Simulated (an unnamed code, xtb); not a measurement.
Pulling on the C1–H2 bond in CH4 (SMILES C) (multiplicity 1 held, fragments rigid). Energies count from the point at 1.089 Å.
Geometry at that point (charge 0, multiplicity 1):
```xyz
5

C      0.00000     0.00000     0.00000
H     -0.71002    -0.27341    -0.77939
H      0.12630     1.08177     0.01283
H     -0.37573    -0.33315     0.96653
H      0.95944    -0.47521    -0.19997
```

R- and RO- levels are restricted; in cc, def2 and unpolarised 6-31G sets they are followed outwards from rest. Unrestricted levels (U-) break spin symmetry where that is lower. Curves can end on different states.

Cores are frozen in the correlated methods.

The values were computed with the unnamed code with Gaussian orbitals; xtb for the GFN methods. Each number belongs to the level named beside it. The GFN methods have no spin term and hold the electronic entropy of 300 K.

One of these levels gives 91.18 kcal/mol for the energy at R = 3.485 Å. Which one is it?
(A) U-SCS-MP2/cc-pVDZ
(B) GFN2-xTB
(C) R-MP2/cc-pVDZ
(D) U-HF/cc-pVDZ

D, U-HF/cc-pVDZ. The others give 138.68 (GFN2-xTB), 151.98 (R-MP2/cc-pVDZ), 113.78 (U-SCS-MP2/cc-pVDZ)

Doubts at one or more of the structures used: a spin-contaminated determinant (U-HF/cc-pVDZ, U-SCS-MP2/cc-pVDZ); a restricted determinant that unrestricted orbitals would lower (R-MP2/cc-pVDZ).
